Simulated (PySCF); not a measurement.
# HNO2 (SMILES O=NO): CCSDT/STO-6G

Aim: the vertical singlet–triplet gap of HNO2 at CCSDT/STO-6G, from 2 runs. Input form: a Python script.

The calculation is run with PySCF 2.14.0.

4 further runs of the same task are left out: 4 set aside as unsound or not needed.

## (1) The system as given

The species is HNO2 (4 atoms), meant as a singlet with charge 0. As SMILES, `O=NO`. Geometry: relaxed at GFN2-xTB.

Bond lengths: O1–N2 1.181 Å, N2–O3 1.392 Å, O3–H4 0.968 Å. Angles: O1–N2–O3 113.7°, N2–O3–H4 106.9°.

## (2) A single-point energy at CCSDT/STO-6G

calc.py

```python
from pyscf import gto, cc

mol = gto.Mole()
mol.atom = '''
O      0.802567     0.086342     2.780373
N      0.603408    -0.777471     0.731853
O     -0.675142     0.785956    -0.954992
H     -0.730814    -0.094826    -2.557234
'''
mol.unit = 'bohr'
mol.basis = 'sto-6g'
mol.max_memory = 1860
mol.charge = 0
mol.verbose = 4
mol.build()

mf = mol.RHF()
mf.conv_tol = 1e-10
mf.kernel()
if not mf.converged:
    mf = mf.newton().run(mf.mo_coeff, mf.mo_occ)

mycc = cc.CCSDT(mf, frozen=3)
mycc.kernel()
energy = mycc.e_tot
print('E = %.10f Eh' % energy)
```

Command:

```
OMP_NUM_THREADS=1 python calc.py
```

The log of the run:

```text
PySCF version 2.14.0

[INPUT] num. atoms = 4
[INPUT] num. electrons = 24
[INPUT] charge = 0
[INPUT] spin (= nelec alpha-beta = 2S) = 0
[INPUT] symmetry False subgroup None
[INPUT] Mole.unit = bohr
[INPUT] Symbol           X                Y                Z      unit          X                Y                Z       unit  Magmom
[INPUT]  1 O      0.424700166636   0.045690218745   1.471310029457 AA    0.802567000000   0.086342000000   2.780373000000 Bohr   0.0
[INPUT]  2 N      0.319309762487  -0.411419935351   0.387279929343 AA    0.603408000000  -0.777471000000   0.731853000000 Bohr   0.0
[INPUT]  3 O     -0.357269760535   0.415910003986  -0.505360003011 AA   -0.675142000000   0.785956000000  -0.954992000000 Bohr   0.0
[INPUT]  4 H     -0.386730114221  -0.050179758203  -1.353229955790 AA   -0.730814000000  -0.094826000000  -2.557234000000 Bohr   0.0

[... 48 lines left out ...]
converged SCF energy = -203.851773798391
[... 16 lines left out ...]
WARN: A large `blksize` is being used, which may cause large memory consumption
[... 12 lines left out ...]
Init t2, MP2 energy = -204.014831579019  E_corr(MP2) -0.163057780628
[... 19 lines left out ...]
RCCSDT converged
[... 3 lines left out ...]
E = -204.0510565043 Eh
```

It took 1.6 s on 1 thread of Intel Xeon Platinum 8488C (Sapphire Rapids), shared host; peak memory 0.12 GiB.

## (3) The triplet at the same level

run.py

```python
from pyscf import gto, scf, cc

mol = gto.Mole()
mol.atom = [
    ('O', (0.424700, 0.045690, 1.471310)),
    ('N', (0.319310, -0.411420, 0.387280)),
    ('O', (-0.357270, 0.415910, -0.505360)),
    ('H', (-0.386730, -0.050180, -1.353230)),
]
mol.verbose = 3
mol.spin = 2
mol.max_memory = 1860
mol.basis = 'sto-6g'
mol.build()

mf = scf.UHF(mol)
mf.conv_tol = 1e-10
mf.kernel()
if not mf.converged:
    mf = mf.newton().run(mf.mo_coeff, mf.mo_occ)

mycc = cc.CCSDT(mf, frozen=3)
mycc.kernel()
e_final = mycc.e_tot
print('E = %.10f Eh' % e_final)
```

Command:

```
OMP_NUM_THREADS=1 python run.py
```

The log of the run:

```text
WARN: HOMO 0.025091362113806 >= LUMO -0.215070274044487

converged SCF energy = -203.824741990528  <S^2> = 2.0209139  2S+1 = 3.0139104
_make_eris_incore_UCCSDT

WARN: A large `blksize_v_aaa` is being used, which may cause large memory consumption
      for storing contraction intermediates. If memory is sufficient, consider using
      `pyscf.cc.uccsdt_highm.UCCSDT` instead.

WARN: A large `blksize_v_aab` is being used, which may cause large memory consumption
      for storing contraction intermediates. If memory is sufficient, consider using
      `pyscf.cc.uccsdt_highm.UCCSDT` instead.

UCCSDT converged
E(UCCSDT) = -203.9687071244061   E_corr = -0.1439651338780058
E_corr(same-spin) = -0.037990568421085
E_corr(oppo-spin) = -0.105974565456921
E = -203.9687071244 Eh
```

Run time: 2.5 s. Hardware: 1 thread of Intel Xeon Platinum 8488C (Sapphire Rapids), shared host; peak memory 0.11 GiB.

## (4) Summary of results

At CCSDT/STO-6G, 3 core orbitals frozen:

| quantity | value |
| --- | --- |
| singlet: total energy | -204.05106 Eh |
| singlet: dipole moment (Hartree–Fock density) | 1.77 D |
| singlet: HOMO energy (Hartree–Fock orbitals) | -9.22 eV |
| singlet: LUMO energy (Hartree–Fock orbitals) | 6.07 eV |
| singlet: HOMO–LUMO gap (Hartree–Fock orbitals) | 15.29 eV |
| singlet: correlation energy (3 core orbitals frozen) | -199.3 mEh |
| singlet: T1 diagnostic | 0.023 |
| triplet: total energy | -203.96871 Eh |
| triplet: dipole moment (Hartree–Fock density) | 1.60 D |
| triplet: HOMO energy (Hartree–Fock orbitals) (highest over α and β) | -8.12 eV |
| triplet: LUMO energy (Hartree–Fock orbitals) (lowest over α and β) | 5.95 eV |
| triplet: correlation energy (3 core orbitals frozen) | -144.0 mEh |
| triplet: ⟨S²⟩ of the reference determinant | 2.021 |
| triplet: T1 diagnostic | 0.036 |
| vertical energy of the triplet above the singlet | 2.241 eV |

At this shape the triplet lies 2.24 eV (216 kJ/mol) above the singlet. In a minimal basis such a difference can be off by several eV, whatever the method. The T1 diagnostic (singlet) of 0.023 is above the customary mark for such species, so a single reference may not serve. Mulliken charges (triplet) of the mean-field density run from -0.22 on O3 to +0.25 on H4.
